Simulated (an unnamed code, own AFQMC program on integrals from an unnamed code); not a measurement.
C₃H₈AlClO, singlet, reference energies and how methods fare

```xyz
14

C    -0.0917    0.0853    1.7114
C    -0.1175   -0.4452    0.2763
C     1.2649   -0.8927   -0.2057
Al   -0.9818    0.7736   -0.9863
O    -0.5592    0.7368   -2.6308
Cl   -2.4843    2.1296   -0.3689
H     0.5576    0.9721    1.8050
H    -1.0912    0.3773    2.0693
H     0.3025   -0.6743    2.4095
H    -0.7825   -1.3335    0.2599
H     1.9814   -0.0544   -0.2168
H     1.6871   -1.6657    0.4608
H     1.2393   -1.3093   -1.2244
H    -0.9375    1.2713   -3.3306
```

Geometry: a PBE0/def2-SVP stationary point, not shown to be a minimum. Basis def2-SVP. Only valence electrons are correlated. AFQMC by an in-house program on the Cholesky factors that the unnamed code writes for its CCSD(T) run. The CISD trial takes its coefficients from CCSD amplitudes. Released means that phaseless walkers are propagated on without the constraint, phases kept. Error bars are statistical, one sigma.

Best estimates are CCSD(T) at the basis-set limit (def2-TZVPP/QZVPP) plus the step from CCSD(T) to the highest rung at hand in def2-SVP, named in the table (released AFQMC can keep some 10 meV of bias). Fragments are relaxed and keep their bonds. No zero-point, core-correlation or spin–orbit terms. Where CCSD(T) in the larger sets was too dear, only MP2 was extrapolated. Other levels are in def2-SVP, the functionals in def2-TZVP; a dash marks a level that is missing or breaks spin symmetry for a member.

Cautions: C₃H₈AlClO (singlet): the released value is read at 0.63 1/Eh with a noise of 16 meV, more than in the cases checked, later times being too noisy (meV from the phaseless value at times in 1/Eh: -13 ± 14 at 0.21, -44 ± 17 at 0.42, -19 ± 16 at 0.63, -3 ± 23 at 0.90); C₃H₈AlO (doublet): the released value is read at 0.90 1/Eh with a noise of 17 meV, more than in the cases checked (meV from the phaseless value at times in 1/Eh: -13 ± 16 at 0.21, -32 ± 12 at 0.42, -37 ± 14 at 0.63, -25 ± 17 at 0.90).

| process | best estimate (kJ/mol) | highest rung |
| --- | --- | --- |
| Al4–Cl6 → C3H8AlO (doublet) + Cl (doublet) | 516 ± 2 | released AFQMC |
| to free atoms | 5404 ± 2 | released AFQMC |

Errors against the best estimates in kJ/mol, the processes numbered in the order above:

```
        level  error, 1  error, 2
          MP2       -18      -200
      CCSD(T)       -34      -264
ph-AFQMC/CISD   -33 ± 2  -261 ± 1
  CCSD(T)/CBS         0        -4
          PBE       -26        20
       r2SCAN       -15       -14
         PBE0       -22       -46
        B3LYP       -33       -92
      wB97M-V         4       -12
       B2PLYP       -20      -103
```

Cost at the first geometry (cards were shared with other jobs): PBE0/def2-SVP, 8.5 s on 1 thread of AMD EPYC 7R13 Processor (Zen 3), on a shared host; RCCSD(T)/def2-SVP, 4.6 s on 1 × NVIDIA H100 80GB HBM3 with 1 thread of AMD EPYC 7R13 Processor (Zen 3), with other jobs on the host.

Best estimates are given only where the step beyond CCSD(T) is under 0.3 eV and no member's determinant is very poor (T1 over 0.05, or 0.07 for open shells, ⟨S²⟩ too high by 0.3, two states mixed), so the hardest cases are missing from such tables.

The functionals ran in a triple-zeta set and keep a basis error of their own, a few kJ/mol for each bond in atomization energies and more for double hybrids, so close places among them and the extrapolated levels can swap.

Each member of a difference takes its own highest rung, so a best estimate needn't equal the limit plus the step of one row. Released energies are given only where the last usable release times agree within the noise; a slower fall can still hide under it.
